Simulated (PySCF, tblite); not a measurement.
# C₄H₅NSe: bond homolysis, part 2 of 4

tblite 0.8.0 and PySCF 2.14.0. Atoms count from 0.

## 11. Optimising the geometry at PBE0-D3(BJ)/def2-SVP

This step treats C2H2N radical, labelled `[CH2]C#N` (the label fixes atoms and charge, not where charge and spin sit).

What the job is given:

```
{"job": {"xc": "PBE0", "basis": "def2-SVP", "d3": "d3bj", "grid": 1, "kind": "geom"}, "charge": 0, "multiplicity": 2}
C      1.147366    -0.884968     0.209035
C      1.723763     0.042517    -0.592016
N      2.219000     0.838888    -1.279269
H      1.330796    -0.876239     1.268242
H      0.502068    -1.637634    -0.206478
```

The log of the run:

```text
step   0  E = -131.83459106  max force = 0.017729
step   1  E = -131.83597738  max force = 0.001373
step   2  E = -131.83598089  max force = 0.000044
optimisation converged
```

Wall time 6.8 s (1 thread of Intel Xeon at 2.70GHz, shared host).

Along the way:

| step | energy from step 0 (eV) | largest force component (eV/Å) |
| --- | --- | --- |
| 0 | 0.0000 | 0.9117 |
| 1 | -0.0377 | 0.0706 |
| 2 | -0.0378 | 0.0023 |

Close pairs (by a distance rule), those that changed most:

| bond | before (Å) | after (Å) | change (Å) |
| --- | --- | --- | --- |
| C0–C1 | 1.354 | 1.384 | +0.030 |
| C0–H4 | 1.075 | 1.092 | +0.017 |
| C0–H3 | 1.075 | 1.092 | +0.017 |
| C1–N2 | 1.163 | 1.172 | +0.009 |

Final coordinates:

```
C     1.14430   -0.89326    0.21723
C     1.73015    0.05508   -0.60287
N     2.22607    0.85829   -1.29772
H     1.33437   -0.88038    1.29220
H     0.49057   -1.65671   -0.20896
```

| at the end point | value |
| --- | --- |
| point group (found at 0.08 Å tolerance) | C2v |
| rotational constants (GHz, main isotopes) | 281.1, 10.246, 9.886 |
| dipole moment (D) | 3.35 |
| ⟨S²⟩ | 0.773 |

## 12. Single point (C2H3Se radical): M06-2X/def2-TZVP

Geometry: PBE0-D3(BJ)/def2-SVP.

What the job is given:

```
{"job": {"kind": "sp", "xc": "M06-2X", "basis": "def2-TZVP", "grid": 3}, "charge": 0, "multiplicity": 2}
C     -1.229786     0.667022    -0.388589
C     -0.602892    -0.089587     0.694618
Se    -0.958608    -0.654117     2.264718
H     -1.220195     0.062037    -1.311897
H     -2.265051     0.988390    -0.175788
H     -0.614828     1.556850    -0.610919
```

The log of the run:

```text
coarse grid: 25112 points
cycle   1  E = -2479.4724328960  dE = -6.033e-01  |g| = 1.877e-01  |ddm| = 1.539e+00
cycle   2  E = -2479.4613490944  dE =  1.108e-02  |g| = 2.412e-01  |ddm| = 3.597e-01
cycle   3  E = -2479.4914444792  dE = -3.010e-02  |g| = 7.255e-02  |ddm| = 2.108e-01
cycle   4  E = -2479.4937533786  dE = -2.309e-03  |g| = 1.528e-02  |ddm| = 6.327e-02
cycle   5  E = -2479.4939391843  dE = -1.858e-04  |g| = 5.102e-03  |ddm| = 3.094e-02
cycle   6  E = -2479.4939869305  dE = -4.775e-05  |g| = 2.933e-03  |ddm| = 1.059e-02
cycle   7  E = -2479.4940200067  dE = -3.308e-05  |g| = 1.711e-03  |ddm| = 1.048e-02
cycle   8  E = -2479.4940410768  dE = -2.107e-05  |g| = 9.174e-04  |ddm| = 1.016e-02
cycle   9  E = -2479.4940463558  dE = -5.279e-06  |g| = 3.187e-04  |ddm| = 5.826e-03
final grid: 78088 points
cycle  10  E = -2479.4936573221  dE = -2.978e-06  |g| = 7.826e-04  |ddm| = 7.468e-03
cycle  11  E = -2479.4936576486  dE = -3.265e-07  |g| = 6.208e-04  |ddm| = 1.193e-03
cycle  12  E = -2479.4936578710  dE = -2.224e-07  |g| = 1.690e-04  |ddm| = 4.364e-04
cycle  13  E = -2479.4936580004  dE = -1.294e-07  |g| = 1.361e-04  |ddm| = 5.494e-04
cycle  14  E = -2479.4936580701  dE = -6.975e-08  |g| = 9.331e-05  |ddm| = 4.326e-04
cycle  15  E = -2479.4936581143  dE = -4.420e-08  |g| = 6.332e-05  |ddm| = 4.741e-04
cycle  16  E = -2479.4936581246  dE = -1.021e-08  |g| = 8.703e-06  |ddm| = 2.817e-04
cycle  17  E = -2479.4936581249  dE = -3.520e-10  |g| = 3.726e-06  |ddm| = 5.390e-05
converged SCF energy = -2479.4936581249
```

Wall time 28 s (1 thread of Intel Xeon at 2.70GHz, shared host).

## 13. Single point (C₂H₂N radical): M06-2X/def2-TZVP

Geometry: PBE0-D3(BJ)/def2-SVP.

What the job is given:

```
{"job": {"kind": "sp", "xc": "M06-2X", "basis": "def2-TZVP", "grid": 3}, "charge": 0, "multiplicity": 2}
C      1.144295    -0.893263     0.217228
C      1.730147     0.055083    -0.602873
N      2.226065     0.858292    -1.297723
H      1.334373    -0.880383     1.292196
H      0.490572    -1.656708    -0.208963
```

The log of the run:

```text
coarse grid: 20424 points
cycle   1  E = -132.0360483810  dE =  3.155e-01  |g| = 2.702e-01  |ddm| = 1.268e+00
cycle   2  E = -131.9642390718  dE =  7.181e-02  |g| = 5.106e-01  |ddm| = 5.701e-01
cycle   3  E = -132.0819402466  dE = -1.177e-01  |g| = 2.645e-02  |ddm| = 3.515e-01
cycle   4  E = -132.0827899198  dE = -8.497e-04  |g| = 1.106e-02  |ddm| = 4.738e-02
cycle   5  E = -132.0829419539  dE = -1.520e-04  |g| = 6.370e-03  |ddm| = 1.581e-02
cycle   6  E = -132.0829878611  dE = -4.591e-05  |g| = 2.335e-03  |ddm| = 7.960e-03
cycle   7  E = -132.0830001893  dE = -1.233e-05  |g| = 7.699e-04  |ddm| = 5.551e-03
cycle   8  E = -132.0830018321  dE = -1.643e-06  |g| = 3.327e-04  |ddm| = 2.028e-03
final grid: 61760 points
cycle   9  E = -132.0833781774  dE = -3.448e-06  |g| = 5.020e-04  |ddm| = 8.795e-03
cycle  10  E = -132.0833783892  dE = -2.119e-07  |g| = 3.742e-04  |ddm| = 7.847e-04
cycle  11  E = -132.0833784689  dE = -7.966e-08  |g| = 2.321e-04  |ddm| = 3.485e-04
cycle  12  E = -132.0833785224  dE = -5.348e-08  |g| = 1.419e-04  |ddm| = 2.744e-04
cycle  13  E = -132.0833785505  dE = -2.816e-08  |g| = 5.615e-05  |ddm| = 1.874e-04
cycle  14  E = -132.0833785643  dE = -1.373e-08  |g| = 1.548e-05  |ddm| = 2.343e-04
cycle  15  E = -132.0833785648  dE = -5.183e-10  |g| = 5.204e-06  |ddm| = 4.199e-05
converged SCF energy = -132.0833785648
```

Wall time 15 s (1 thread of Intel Xeon at 2.70GHz, shared host).

## 14. Geometry optimisation with GFN2-xTB

This step treats C₃H₅Se radical, labelled `[CH2]C(C)=[Se]` (the label fixes atoms and charge, not where charge and spin sit).

What the job is given:

```
{"job": {"kind": "relax", "xc": "GFN2-xTB", "basis": "xTB"}, "charge": 0, "multiplicity": 2}
C     -1.186900     0.593500    -0.404400
C     -0.486700    -0.107900     0.661600
Se    -1.088100    -0.323500     2.320400
C      0.855800    -0.714900     0.286300
H     -1.294900    -0.046900    -1.282100
H     -2.210000     0.919200    -0.082500
H     -0.621000     1.487800    -0.731500
H      1.444900    -0.971300     1.214600
H      0.665200    -1.690900    -0.216500
```

The log of the run:

```text
step      E/eV     max force
  0    -327.42226    4.101
  1    -327.80514    2.728
  2    -328.02247    2.145
  3    -328.14109    1.347
  4    -328.31412    1.173
  5    -328.35103    0.790
  6    -328.43305    0.806
  7    -328.50377    1.205
  8    -328.60298    1.545
  9    -328.67271    1.288
 10    -328.79499    0.812
 11    -328.81900    0.955
 12    -328.88595    0.869
 13    -328.92120    0.317
 14    -328.92580    0.243
 15    -328.92879    0.172
 16    -328.93295    0.124
 17    -328.93425    0.116
 18    -328.93589    0.101
 19    -328.93679    0.085
 20    -328.93776    0.088
 21    -328.93856    0.096
 22    -328.93925    0.076
 23    -328.93964    0.057
 24    -328.93984    0.041
 25    -328.93996    0.035
 26    -328.94008    0.030
 27    -328.94022    0.036
 28    -328.94037    0.042
 29    -328.94050    0.033
 30    -328.94062    0.031
 31    -328.94079    0.056
 32    -328.94112    0.095
 33    -328.94181    0.143
 34    -328.94305    0.190
 35    -328.94464    0.196
 36    -328.94682    0.119
 37    -328.94813    0.096
 38    -328.94906    0.109
 39    -328.95084    0.195
 40    -328.95316    0.217
 41    -328.95734    0.143
 42    -328.95896    0.234
 43    -328.96161    0.213
 44    -328.96317    0.167
 45    -328.96469    0.080
 46    -328.96526    0.101
 47    -328.96603    0.099
 48    -328.96654    0.064
 49    -328.96702    0.066
 50    -328.96739    0.059
 51    -328.96773    0.084
 52    -328.96806    0.082
 53    -328.96831    0.053
 54    -328.96843    0.023
 55    -328.96849    0.022
 56    -328.96853    0.024
 57    -328.96859    0.023
 58    -328.96862    0.017
 59    -328.96863    0.010
```

The steps of the relaxation: (not every step is listed)

| step | energy from step 0 (eV) | largest force (eV/Å) |
| --- | --- | --- |
| 0 | 0.0000 | 4.1010 |
| 1 | -0.3829 | 2.7283 |
| 2 | -0.6002 | 2.1447 |
| 3 | -0.7188 | 1.3474 |
| 4 | -0.8919 | 1.1734 |
| 5 | -0.9288 | 0.7899 |
| 6 | -1.0108 | 0.8059 |
| 7 | -1.0815 | 1.2045 |
| 8 | -1.1807 | 1.5455 |
| 12 | -1.4637 | 0.8686 |
| 16 | -1.5107 | 0.1241 |
| 20 | -1.5155 | 0.0880 |
| 24 | -1.5176 | 0.0410 |
| 28 | -1.5181 | 0.0419 |
| 32 | -1.5189 | 0.0948 |
| 36 | -1.5246 | 0.1186 |
| 40 | -1.5309 | 0.2167 |
| 44 | -1.5409 | 0.1671 |
| 48 | -1.5443 | 0.0643 |
| 52 | -1.5458 | 0.0823 |
| 54 | -1.5462 | 0.0231 |
| 55 | -1.5462 | 0.0221 |
| 56 | -1.5463 | 0.0237 |
| 57 | -1.5463 | 0.0226 |
| 58 | -1.5464 | 0.0168 |
| 59 | -1.5464 | 0.0102 |

Close pairs (by a distance rule), those that changed most:

| bond | before (Å) | after (Å) | change (Å) |
| --- | --- | --- | --- |
| C1–C3 | 1.520 | 1.332 | -0.189 |
| C1–Se2 | 1.778 | 1.902 | +0.124 |
| C3–H7 | 1.129 | 1.077 | -0.052 |
| C0–C1 | 1.456 | 1.492 | +0.037 |
| C3–H8 | 1.114 | 1.078 | -0.036 |
| C0–H5 | 1.121 | 1.090 | -0.031 |
| C0–H6 | 1.108 | 1.090 | -0.018 |
| C0–H4 | 1.092 | 1.088 | -0.004 |

The final coordinates are the input of the step that follows.

## 15. Infrared spectrum with GFN2-xTB

What the job is given:

```
{"job": {"kind": "ir", "xc": "GFN2-xTB", "basis": "xTB"}, "charge": 0, "multiplicity": 2}
C     -1.174749     0.536759    -0.414699
C     -0.369085    -0.113535     0.660043
Se    -0.768279     0.435214     2.436600
C      0.579370    -1.022103     0.439346
H     -0.892201     0.154729    -1.393009
H     -2.236544     0.351551    -0.252187
H     -1.021815     1.615925    -0.395698
H      1.138699    -1.466318     1.244771
H      0.823080    -1.347175    -0.559217
```

The log of the run:

```text
mode    cm-1     km/mol
  1     134.4      0.72
  2     275.1      0.40
  3     330.4      3.26
  4     387.1      1.04
  5     528.1      1.58
  6     620.4      0.13
  7     867.3     30.73
  8     936.9      1.94
  9     996.5      5.73
 10    1028.6      2.70
 11    1141.9     28.45
 12    1383.5      2.26
 13    1400.0     12.04
 14    1461.3      9.42
 15    1468.5      4.56
 16    1604.6     25.23
 17    2998.6     13.52
 18    3012.2      6.95
 19    3033.1     19.48
 20    3088.4     10.01
 21    3126.3     19.79
ZPE 178.381  H(298)-E 194.628  G(298)-E 99.970 kJ/mol  S 317.48 J/(mol K)
```

Which atoms move in the most intense modes:

| cm⁻¹ | km/mol | atoms |
| --- | --- | --- |
| 867 | 30.7 | H7 40 %, H8 35 %, C3 24 % |
| 1142 | 28.4 | C1 40 %, H4 17 %, C0 13 %, H8 13 % |
| 1400 | 12.0 | H6 21 %, H5 21 %, C0 17 %, H4 13 % |
| 1605 | 25.2 | C1 49 %, C3 41 % |
| 2999 | 13.5 | H6 50 %, H5 41 % |
| 3033 | 19.5 | H4 93 % |
| 3088 | 10.0 | H8 77 %, H7 18 % |
| 3126 | 19.8 | H7 75 %, H8 16 % |

## 16. Relaxing the molecule at PBE0-D3(BJ)/def2-SVP

This step treats C₃H₅Se radical, labelled `[CH2]C(C)=[Se]` (the label fixes atoms and charge, not where charge and spin sit).

Settings changed since step 15:

```diff
@@ -1,2 +1,2 @@
-{"job": {"kind": "ir", "xc": "GFN2-xTB", "basis": "xTB"}, "charge": 0, "multiplicity": 2}
+{"job": {"xc": "PBE0", "basis": "def2-SVP", "d3": "d3bj", "grid": 1, "kind": "geom"}, "charge": 0, "multiplicity": 2}
 C     -1.174749     0.536759    -0.414699
```

The log of the run:

```text
step   0  E = -2518.02986852  max force = 0.019215
step   1  E = -2518.03163908  max force = 0.002055
step   2  E = -2518.03169588  max force = 0.000403
step   3  E = -2518.03169891  max force = 0.000209
optimisation converged
```

Run time: 50 s. Hardware: 1 thread of Intel Xeon at 2.70GHz, shared host.

Step by step:

| step | energy from step 0 (eV) | largest force component (eV/Å) |
| --- | --- | --- |
| 0 | 0.0000 | 0.9881 |
| 1 | -0.0482 | 0.1057 |
| 2 | -0.0497 | 0.0207 |
| 3 | -0.0498 | 0.0107 |

Distances of close pairs at the start and the end, largest changes first:

| bond | before (Å) | after (Å) | change (Å) |
| --- | --- | --- | --- |
| C1–Se2 | 1.902 | 1.869 | -0.033 |
| C1–C3 | 1.332 | 1.358 | +0.027 |
| C3–H8 | 1.078 | 1.096 | +0.018 |
| C3–H7 | 1.077 | 1.092 | +0.016 |
| C0–H4 | 1.088 | 1.101 | +0.013 |
| C0–H5 | 1.090 | 1.101 | +0.011 |
| C0–H6 | 1.090 | 1.101 | +0.011 |
| C0–C1 | 1.492 | 1.500 | +0.008 |

The end geometry stands in the next job.

| at the end point | value |
| --- | --- |
| point group (found at 0.08 Å tolerance) | Cs |
| rotational constants (GHz, main isotopes) | 9.405, 3.096, 2.364 |
| dipole moment (D) | 1.93 |
| ⟨S²⟩ | 0.775 |

## 17. Single point (C₃H₅Se radical): M06-2X/def2-TZVP

Geometry: PBE0-D3(BJ)/def2-SVP.

What the job is given:

```
{"job": {"kind": "sp", "xc": "M06-2X", "basis": "def2-TZVP", "grid": 3}, "charge": 0, "multiplicity": 2}
C     -1.181706     0.540197    -0.410568
C     -0.376179    -0.096357     0.682960
Se    -0.698533     0.416217     2.451238
C      0.580232    -1.029358     0.438034
H     -0.895886     0.153976    -1.400676
H     -2.256015     0.356296    -0.257405
H     -1.045816     1.632425    -0.405720
H      1.152056    -1.477838     1.253175
H      0.800558    -1.353380    -0.585487
```

The log of the run:

```text
coarse grid: 35232 points
cycle   1  E = -2518.8018535541  dE = -5.041e-01  |g| = 2.070e-01  |ddm| = 1.630e+00
cycle   2  E = -2518.8156329625  dE = -1.378e-02  |g| = 1.976e-01  |ddm| = 4.914e-01
cycle   3  E = -2518.8373468605  dE = -2.171e-02  |g| = 5.341e-02  |ddm| = 2.127e-01
cycle   4  E = -2518.8397845038  dE = -2.438e-03  |g| = 2.604e-02  |ddm| = 6.478e-02
cycle   5  E = -2518.8408641990  dE = -1.080e-03  |g| = 1.290e-02  |ddm| = 4.952e-02
cycle   6  E = -2518.8411654544  dE = -3.013e-04  |g| = 7.322e-03  |ddm| = 2.624e-02
cycle   7  E = -2518.8413007626  dE = -1.353e-04  |g| = 3.155e-03  |ddm| = 2.131e-02
cycle   8  E = -2518.8413200650  dE = -1.930e-05  |g| = 1.486e-03  |ddm| = 6.755e-03
cycle   9  E = -2518.8413284052  dE = -8.340e-06  |g| = 7.889e-04  |ddm| = 4.215e-03
final grid: 111824 points
cycle  10  E = -2518.8412597285  dE = -5.689e-06  |g| = 7.977e-04  |ddm| = 7.978e-03
cycle  11  E = -2518.8412605353  dE = -8.067e-07  |g| = 7.383e-04  |ddm| = 1.526e-03
cycle  12  E = -2518.8412609556  dE = -4.203e-07  |g| = 3.178e-04  |ddm| = 6.711e-04
cycle  13  E = -2518.8412612961  dE = -3.406e-07  |g| = 2.109e-04  |ddm| = 7.850e-04
cycle  14  E = -2518.8412614917  dE = -1.956e-07  |g| = 8.146e-05  |ddm| = 8.293e-04
cycle  15  E = -2518.8412615258  dE = -3.407e-08  |g| = 2.684e-05  |ddm| = 4.567e-04
cycle  16  E = -2518.8412615267  dE = -9.099e-10  |g| = 8.196e-06  |ddm| = 5.848e-05
converged SCF energy = -2518.8412615267
```

Run time: 72 s. Hardware: 1 thread of Intel Xeon at 2.70GHz, shared host.

## 18. Single point (CN radical): M06-2X/def2-TZVP

Geometry: PBE0-D3(BJ)/def2-SVP.

What the job is given:

```
{"job": {"kind": "sp", "xc": "M06-2X", "basis": "def2-TZVP", "grid": 3}, "charge": 0, "multiplicity": 2}
C      1.680558     0.092604    -0.585556
N      2.283434     0.780766    -1.310051
```

The log of the run:

```text
coarse grid: 10304 points
cycle   1  E = -92.6741513316  dE =  1.324e-01  |g| = 2.428e-01  |ddm| = 9.126e-01
cycle   2  E = -92.5752799650  dE =  9.887e-02  |g| = 5.511e-01  |ddm| = 4.046e-01
cycle   3  E = -92.7067448010  dE = -1.315e-01  |g| = 3.533e-02  |ddm| = 2.496e-01
cycle   4  E = -92.7080062093  dE = -1.261e-03  |g| = 1.739e-02  |ddm| = 4.008e-02
cycle   5  E = -92.7089579363  dE = -9.517e-04  |g| = 1.609e-02  |ddm| = 3.949e-02
cycle   6  E = -92.7099011361  dE = -9.432e-04  |g| = 1.120e-02  |ddm| = 4.424e-02
cycle   7  E = -92.7108262380  dE = -9.251e-04  |g| = 9.715e-03  |ddm| = 9.790e-02
cycle   8  E = -92.7108454184  dE = -1.918e-05  |g| = 2.396e-03  |ddm| = 1.980e-02
cycle   9  E = -92.7108643428  dE = -1.892e-05  |g| = 4.014e-03  |ddm| = 2.218e-02
cycle  10  E = -92.7108810709  dE = -1.673e-05  |g| = 5.760e-04  |ddm| = 7.439e-03
cycle  11  E = -92.7108819042  dE = -8.333e-07  |g| = 5.513e-04  |ddm| = 2.289e-03
final grid: 28024 points
cycle  12  E = -92.7112017474  dE = -3.491e-06  |g| = 4.898e-04  |ddm| = 7.775e-03
cycle  13  E = -92.7112018859  dE = -1.385e-07  |g| = 2.206e-04  |ddm| = 6.564e-04
cycle  14  E = -92.7112018788  dE =  7.085e-09  |g| = 3.521e-04  |ddm| = 2.910e-04
cycle  15  E = -92.7112019372  dE = -5.836e-08  |g| = 4.628e-05  |ddm| = 1.855e-04
cycle  16  E = -92.7112019441  dE = -6.910e-09  |g| = 2.276e-05  |ddm| = 1.147e-04
converged SCF energy = -92.7112019441
```

It took 3.8 s on 1 thread of Intel Xeon at 2.70GHz, shared host.

## 19. Geometry optimisation with GFN2-xTB

This step treats C4H4NSe radical, labelled `[CH2]C(=[Se])CC#N` (the label fixes atoms and charge, not where charge and spin sit).

What the job is given:

```
{"job": {"kind": "relax", "xc": "GFN2-xTB", "basis": "xTB"}, "charge": 0, "multiplicity": 2}
C     -1.186900     0.593500    -0.404400
C     -0.486700    -0.107900     0.661600
Se    -1.088100    -0.323500     2.320400
C      0.855800    -0.714900     0.286300
C      1.663300     0.095900    -0.569500
N      2.280200     0.769300    -1.295300
H     -2.198600     0.926700    -0.084800
H     -0.610000     1.491000    -0.715400
H      1.442500    -0.987200     1.208400
H      0.646800    -1.686800    -0.209900
```

The log of the run:

```text
step      E/eV     max force
  0    -450.57005    3.906
  1    -450.65233   10.512
  2    -451.06168    2.771
  3    -451.18533    1.577
  4    -451.30699    1.079
  5    -451.41163    0.938
  6    -451.44195    0.632
  7    -451.49788    0.589
  8    -451.54537    0.872
  9    -451.59600    0.901
 10    -451.63823    0.605
 11    -451.68216    0.531
 12    -451.70264    0.525
 13    -451.72182    0.424
 14    -451.73363    0.273
 15    -451.73815    0.204
 16    -451.73958    0.089
 17    -451.74040    0.093
 18    -451.74127    0.082
 19    -451.74221    0.074
 20    -451.74281    0.071
 21    -451.74337    0.069
 22    -451.74374    0.059
 23    -451.74407    0.064
 24    -451.74435    0.056
 25    -451.74454    0.032
 26    -451.74463    0.024
 27    -451.74469    0.026
 28    -451.74475    0.024
 29    -451.74482    0.022
 30    -451.74488    0.028
 31    -451.74494    0.028
 32    -451.74502    0.026
 33    -451.74511    0.027
 34    -451.74519    0.024
 35    -451.74524    0.018
 36    -451.74527    0.018
 37    -451.74532    0.020
 38    -451.74539    0.021
 39    -451.74545    0.027
 40    -451.74550    0.028
 41    -451.74556    0.029
 42    -451.74564    0.030
 43    -451.74574    0.032
 44    -451.74584    0.031
 45    -451.74593    0.026
 46    -451.74601    0.023
 47    -451.74609    0.024
 48    -451.74616    0.027
 49    -451.74622    0.026
 50    -451.74631    0.033
 51    -451.74645    0.039
 52    -451.74665    0.050
 53    -451.74690    0.063
 54    -451.74719    0.069
 55    -451.74762    0.069
 56    -451.74829    0.091
 57    -451.74918    0.091
 58    -451.74989    0.073
 59    -451.75017    0.122
 60    -451.75051    0.087
 61    -451.75088    0.047
 62    -451.75136    0.055
 63    -451.75180    0.066
 64    -451.75222    0.071
 65    -451.75266    0.069
 66    -451.75312    0.059
 67    -451.75321    0.090
 68    -451.75344    0.134
 69    -451.75349    0.064
 70    -451.75355    0.009
```

The steps of the relaxation: (not every step is listed)

| step | energy from step 0 (eV) | largest force (eV/Å) |
| --- | --- | --- |
| 0 | 0.0000 | 3.9062 |
| 1 | -0.0823 | 10.5115 |
| 2 | -0.4916 | 2.7710 |
| 3 | -0.6153 | 1.5767 |
| 4 | -0.7369 | 1.0788 |
| 5 | -0.8416 | 0.9381 |
| 6 | -0.8719 | 0.6322 |
| 7 | -0.9278 | 0.5890 |
| 8 | -0.9753 | 0.8719 |
| 13 | -1.1518 | 0.4242 |
| 18 | -1.1712 | 0.0824 |
| 23 | -1.1740 | 0.0645 |
| 28 | -1.1747 | 0.0240 |
| 33 | -1.1751 | 0.0268 |
| 38 | -1.1753 | 0.0211 |
| 43 | -1.1757 | 0.0323 |
| 48 | -1.1761 | 0.0271 |
| 53 | -1.1769 | 0.0628 |
| 58 | -1.1798 | 0.0734 |
| 63 | -1.1818 | 0.0661 |
| 65 | -1.1826 | 0.0686 |
| 66 | -1.1831 | 0.0590 |
| 67 | -1.1832 | 0.0901 |
| 68 | -1.1834 | 0.1340 |
| 69 | -1.1834 | 0.0641 |
| 70 | -1.1835 | 0.0091 |

Distances of close pairs at the start and the end, largest changes first:

| bond | before (Å) | after (Å) | change (Å) |
| --- | --- | --- | --- |
| C0–C1 | 1.456 | 1.331 | -0.124 |
| C1–Se2 | 1.778 | 1.900 | +0.123 |
| C0–H6 | 1.112 | 1.076 | -0.036 |
| C0–H7 | 1.111 | 1.078 | -0.033 |
| C3–H8 | 1.126 | 1.096 | -0.030 |
| C4–N5 | 1.167 | 1.143 | -0.024 |
| C3–H9 | 1.111 | 1.097 | -0.015 |
| C1–C3 | 1.520 | 1.508 | -0.013 |

The final coordinates are the input of the step that follows.

## 20. Vibrational analysis with GFN2-xTB

What the job is given:

```
{"job": {"kind": "ir", "xc": "GFN2-xTB", "basis": "xTB"}, "charge": 0, "multiplicity": 2}
C     -1.056531     0.876427    -0.101095
C     -0.499805    -0.111110     0.596499
Se    -1.442826    -0.967437     2.006713
C      0.888947    -0.648299     0.359658
C      1.579307     0.024707    -0.710404
N      2.124582     0.558949    -1.560653
H     -2.054675     1.217700     0.113257
H     -0.532138     1.369729    -0.903426
H      1.480854    -0.547744     1.277121
H      0.830828    -1.716661     0.119654
```

The log of the run:

```text
mode    cm-1     km/mol
  1      31.6     13.39
  2     143.4      9.95
  3     229.3      0.11
  4     324.4      2.52
  5     352.6      0.07
  6     390.1      4.74
  7     442.4      3.94
  8     613.1      0.85
  9     645.0      0.93
 10     877.4     38.15
 11     902.7      1.00
 12     916.6      5.11
 13     998.9      3.06
 14    1079.1     25.17
 15    1125.3      2.68
 16    1274.1     36.78
 17    1380.8      1.17
 18    1396.6     15.27
 19    1599.2     21.78
 20    2412.3    191.11
 21    2920.3      3.42
 22    2939.9      4.06
 23    3095.1      0.61
 24    3131.7     10.02
ZPE 174.785  H(298)-E 195.083  G(298)-E 89.321 kJ/mol  S 354.73 J/(mol K)
```

Which atoms move in the most intense modes:

| cm⁻¹ | km/mol | atoms |
| --- | --- | --- |
| 32 | 13.4 | C3 32 %, N5 29 % |
| 877 | 38.1 | H7 36 %, H6 26 %, C0 21 % |
| 1079 | 25.2 | C1 32 %, H7 21 %, C0 13 %, H6 10 % |
| 1274 | 36.8 | C3 38 %, H8 27 %, H9 27 % |
| 1397 | 15.3 | H9 38 %, H8 38 % |
| 1599 | 21.8 | C1 48 %, C0 43 % |
| 2412 | 191.1 | C4 60 %, N5 39 % |
| 3132 | 10.0 | H6 70 %, H7 20 % |

[end of part 2 of 4]
